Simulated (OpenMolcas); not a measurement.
# C5H12S (butyl methyl sulfide): a chain of runs

Wanted: a single-point energy (singlet C5H12S, HF/6-31G*), then a single-point energy (singlet C5H12S, CASSCF(2,2)/6-31G*), then a single-point energy (singlet C5H12S, CASPT2(2,2)/6-31G*), then a single-point energy (doublet C5H12S+, CASPT2(1,2)/6-31G*) of C5H12S. 

Program for the calculation: OpenMolcas 26.06.

### 1 The molecule

C5H12S: 18 atoms, total charge 0, spin state singlet. SMILES: `CCCCSC`. The shape is that of a GFN2-xTB optimisation. This is one conformer, not always the lowest.

Some bond lengths: C1–C2 1.523 Å, C2–C3 1.526 Å, C3–C4 1.521 Å, C4–S5 1.825 Å, S5–C6 1.815 Å, C1–H7 1.088 Å, C1–H8 1.088 Å, C1–H9 1.087 Å, C2–H10 1.092 Å, C2–H11 1.092 Å, C3–H12 1.094 Å, C3–H13 1.093 Å, C4–H14 1.090 Å, C4–H15 1.091 Å, C6–H16 1.085 Å, C6–H17 1.086 Å. Some angles: C1–C2–C3 111.8°, C2–C3–C4 112.2°, C3–C4–S5 113.5°, C4–S5–C6 99.9°, C1–C2–H10 109.7°, C1–C2–H11 109.5°, C3–C2–H10 109.0°, C3–C2–H11 109.1°, C2–C1–H7 110.7°, C2–C1–H8 110.6°.

### 2 The energy at HF/6-31G(d) (RICD fitting, Cartesian functions) (run 1)

Contents of step1.input:

```
&GATEWAY
Coord
18
bohr
C      2.09067960    -0.95499199     4.42842199
C      2.25895971    -0.49764048     1.59186749
C     -0.06799235    -1.48815932     0.20552661
C      0.06710417    -1.00202728    -2.62469731
S      0.01634613     2.34645403    -3.44935489
C     -3.33026435     2.99748358    -3.07322380
H      0.45100204    -0.00068030     5.22110541
H      1.92389237    -2.96541493     4.82825025
H      3.77132643    -0.24398254     5.37226461
H      2.44923624     1.52351610     1.22323862
H      3.94072148    -1.43054157     0.84132497
H     -0.23910705    -3.52590770     0.50553953
H     -1.76164049    -0.60195336     0.98651263
H      1.83996964    -1.71076906    -3.39623469
H     -1.50231337    -1.89308984    -3.61997826
H     -3.61219259     4.95472962    -3.61304297
H     -3.88637295     2.72851886    -1.11614784
H     -4.40933576     1.76441839    -4.31133456
Basis
6-31G*
Group
NoSym
RICD
&SEWARD
&SCF
PrOrbitals
1 1
```

Started as:

```bash
export MOLCAS_MEM=1860
pymolcas step1.input > step1.log
```

Output, shortened:

```text
--- Start Module: gateway ---
[...]
--- Stop Module: gateway /rc=_RC_ALL_IS_WELL_ ---
--- Start Module: seward ---
[...]
      Basis functions          118
--- Stop Module: seward /rc=_RC_ALL_IS_WELL_ ---
[...]
--- Start Module: scf ---
[...]
       Convergence after  11 Iterations
[...]
::    Total SCF energy                               -593.8352496505
[...]
      Total spin, S                                     0.0000000000
[...]
      Total electronic charge=   58.000000
      Total            charge=   -0.000000
[...]
      Dipole Moment (debye):
      Origin of the operator (angstrom)=    0.0595    0.3166   -0.5136
                   X= -1.2397E+00               Y= -1.0745E+00               Z=  6.1387E-01           Total=  1.7516E+00
      Quadrupole Moment (debye*angstrom):
[...]
--- Stop Module: scf /rc=_RC_ALL_IS_WELL_ ---
[...]
```

Wall time 5.7 s (1 thread of Arm Neoverse V1, shared host); peak memory 0.08 GiB.

### 3 A single-point energy at CASSCF(2,2)/6-31G(d) (RICD fitting, Cartesian functions) (run 2)

Contents of step2.inp:

```
&GATEWAY
Coord
18
bohr
C      2.09067960    -0.95499199     4.42842199
C      2.25895971    -0.49764048     1.59186749
C     -0.06799235    -1.48815932     0.20552661
C      0.06710417    -1.00202728    -2.62469731
S      0.01634613     2.34645403    -3.44935489
C     -3.33026435     2.99748358    -3.07322380
H      0.45100204    -0.00068030     5.22110541
H      1.92389237    -2.96541493     4.82825025
H      3.77132643    -0.24398254     5.37226461
H      2.44923624     1.52351610     1.22323862
H      3.94072148    -1.43054157     0.84132497
H     -0.23910705    -3.52590770     0.50553953
H     -1.76164049    -0.60195336     0.98651263
H      1.83996964    -1.71076906    -3.39623469
H     -1.50231337    -1.89308984    -3.61997826
H     -3.61219259     4.95472962    -3.61304297
H     -3.88637295     2.72851886    -1.11614784
H     -4.40933576     1.76441839    -4.31133456
Basis = 6-31G*
Group = NoSym
RICD
&SEWARD
&RASSCF
FileOrb = $CurrDir/step1.ScfOrb
Spin = 1
Nactel = 2 0 0
Inactive = 28
Ras2 = 2
OrbListing = Nothing
OrbAppear = Compact
```

Started as:

```bash
export MOLCAS_MEM=1860
pymolcas step2.inp > step2.log
```

Output, shortened:

```text
--- Start Module: gateway ---
[...]
--- Stop Module: gateway /rc=_RC_ALL_IS_WELL_ ---
--- Start Module: seward ---
[...]
      Basis functions          118
--- Stop Module: seward /rc=_RC_ALL_IS_WELL_ ---
[...]
--- Start Module: rasscf ---
[...]
      Number of active orbitals                  2
[...]
      Spin quantum number                      0.0
[...]
      Active orbitals                            2
[...]
      Number of CSFs                             3
[...]
      Number of root(s) required                 1
[...]
      Convergence after 28 iterations
[...]
      printout of CI-coefficients larger than  0.05 for root  1
      energy=    -593.844038
      conf/sym  11     Coeff  Weight
             1  20   0.99636 0.99273
             3  02  -0.08525 0.00727
      Natural orbitals and occupation numbers for root  1
      sym 1:   1.985465   0.014535
      ************************************************************************************************************************
      *                                                    Final results                                                     *
[...]
::    RASSCF root number  1 Total energy:   -593.84403806
[...]
      Total electronic charge=   58.000000
      Total            charge=   -0.000000
[...]
      Dipole Moment (debye):
      Origin of the operator (angstrom)=    0.0595    0.3166   -0.5136
                   X= -1.2384E+00               Y= -1.0787E+00               Z=  6.5172E-01           Total=  1.7669E+00
      Quadrupole Moment (debye*angstrom):
[...]
--- Stop Module: rasscf /rc=_RC_ALL_IS_WELL_ ---
[...]
```

Run time: 14 s. Hardware: 1 thread of Arm Neoverse V1, shared host; peak memory 0.083 GiB.

Run 3 isn't shown in full; the table further down has it.

### 4 The doublet cation: a single-point energy at CASPT2(1,2)/6-31G(d) (RICD fitting, Cartesian functions, ipea shift 0.25 Eh, pt2 variant SS) (run 4)

Contents of step4.input:

```
&GATEWAY
Coord
18
angstrom
C        1.106340      -0.505360       2.343420
C        1.195390      -0.263340       0.842380
C       -0.035980      -0.787500       0.108760
C        0.035510      -0.530250      -1.388930
S        0.008650       1.241690      -1.825320
C       -1.762300       1.586200      -1.626280
H        0.238660      -0.000360       2.762890
H        1.018080      -1.569230       2.555000
H        1.995700      -0.129110       2.842880
H        1.296080       0.806210       0.647310
H        2.085340      -0.757010       0.445210
H       -0.126530      -1.865830       0.267520
H       -0.932220      -0.318540       0.522040
H        0.973670      -0.905300      -1.797210
H       -0.794990      -1.001780      -1.915610
H       -1.911490       2.621930      -1.911940
H       -2.056580       1.443870      -0.590640
H       -2.333320       0.933690      -2.281460
Basis=6-31G*
Group=NoSym
RICD
&SEWARD
&RASSCF
FileOrb=$CurrDir/step2.RasOrb
Spin=2
Nactel=1 0 0
Inactive=28
Ras2=2
OrbListing=Nothing
OrbAppear=Compact
&CASPT2
Imaginary=0.2
```

Started as:

```bash
export MOLCAS_MEM=1860
pymolcas step4.input > step4.log
```

Output, shortened:

```text
--- Start Module: gateway ---
[...]
--- Stop Module: gateway /rc=_RC_ALL_IS_WELL_ ---
[...]
      Basis functions          118
[...]
--- Start Module: rasscf ---
[...]
      Number of active orbitals                  2
[...]
      Spin quantum number                      0.5
[...]
      Active orbitals                            2
[...]
      Number of CSFs                             2
[...]
      Number of root(s) required                 1
[...]
      Convergence after 18 iterations
[...]
      printout of CI-coefficients larger than  0.05 for root  1
      energy=    -593.557865
      conf/sym  11     Coeff  Weight
             1  u0   1.00000 1.00000
      Natural orbitals and occupation numbers for root  1
      sym 1:   1.000000   0.000000
      ************************************************************************************************************************
      *                                                    Final results                                                     *
[...]
::    RASSCF root number  1 Total energy:   -593.55786548
[...]
      Total electronic charge=   57.000000
      Total            charge=    1.000000
[...]
      Dipole Moment (debye):
      Origin of the operator (angstrom)=    0.0595    0.3166   -0.5136
                   X= -2.6189E+00               Y=  1.2327E+00               Z= -3.6139E+00           Total=  4.6302E+00
      Center of Charge (angstrom)
[...]
--- Stop Module: rasscf /rc=_RC_ALL_IS_WELL_ ---
[...]
--- Start Module: caspt2 ---
[...]
      E2 (Variational):          -0.7632025480
      Total energy:            -594.3210680266
[...]
      Reference weight:           0.79104
[...]
::    CASPT2 Root  1     Total energy:   -594.32106803
[...]
--- Stop Module: caspt2 /rc=_RC_ALL_IS_WELL_ ---
[...]
```

It took 13 s on 1 thread of Arm Neoverse V1, shared host; peak memory 0.098 GiB.

### 5 All runs side by side

```
run                                                                                       level      active rule  inactive  partner  energy (Eh)  dipole moment (D) of the reference  wall time
  1                                               HF/6-31G* (RICD fitting, Cartesian functions)                –         –     base  -593.835250                                1.75      5.7 s
  2                                      CASSCF(2,2)/6-31G* (RICD fitting, Cartesian functions)  frontier window        28     base  -593.844038                                1.77       14 s
  3  CASPT2(2,2)/6-31G* (RICD fitting, Cartesian functions, ipea shift 0.25 Eh, pt2 variant SS)  frontier window        28     base  -594.616676                                1.77      8.1 s
  4  CASPT2(1,2)/6-31G* (RICD fitting, Cartesian functions, ipea shift 0.25 Eh, pt2 variant SS)  frontier window        28   cation  -594.321068                                   –       13 s
```

### 6 What came out

```
                                          quantity          value
                      doublet cation: total energy  -594.32107 Eh
vertical ionisation energy (to the doublet cation)       8.044 eV
```

In words: The vertical ionisation energy comes to 8.04 eV (185 kcal/mol). Below the HF energy at the same shape and in the same basis (6-31G*): CASSCF(2,2) -8.8 mEh; CASPT2(2,2) -781.4 mEh. Active-space methods hold only the correlation inside their space unless a perturbation or CI step follows. All runs together took 41 s, the longest 14 s.
